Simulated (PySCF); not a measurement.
Several species in one continuum solvent.

Level: wB97X-D/pcSseg-2 in PySCF, non-relativistic, each on one gas-phase PBE0-D3(BJ)/def2-TZVP geometry that isn't relaxed in the solvent. The solvent is an IEF-PCM continuum (Bondi radii, 1.10 Å for H, scaled by 1.2). Specific hydrogen bonds and non-electrostatic terms are outside this model.

Problem. Order them by E(solvent) − E(gas) in chloroform (ε = 4.711), most negative first (kJ/mol).
A. `FC1CC1`
B. `[CH2:1]=[CH:2][CH2:3][F:4]` with C1–C2–C3–F4 0°
C. `[CH:1]#[C:2][C:3](=[O:4])[OH:5]` with C2–C3–O5–H 180°

Solution. C (-23.0), B (-9.8), A (-8.7).

| SMILES | charge | ΔE (kJ/mol) | polarisation term (kJ/mol) | HOMO shift (eV) | dipole gas (D) | dipole solvent (D) | atoms |
| --- | --- | --- | --- | --- | --- | --- | --- |
| C#CC(=O)O | 0 | -23.0 | -25.4 | -0.05 | 1.73 | 2.09 | 7 |
| C=CCF | 0 | -9.8 | -10.9 | +0.08 | 1.78 | 2.14 | 9 |
| FC1CC1 | 0 | -8.7 | -9.5 | +0.06 | 1.78 | 2.08 | 9 |

The polarisation term is half the interaction of the solute with the induced surface charges.

wB97X-D is run here without its empirical dispersion term; that term would change no orbital, density or response property at a fixed geometry.

Run times: 6 timed runs behind this (wB97X-D/pcSseg-2 NMR shielding; inputs of 7 to 9 atoms) needed 15 to 30 s of wall time each (median 18 s), on one thread of Arm Neoverse N1 or Arm Neoverse V1. The hosts were shared with other jobs.
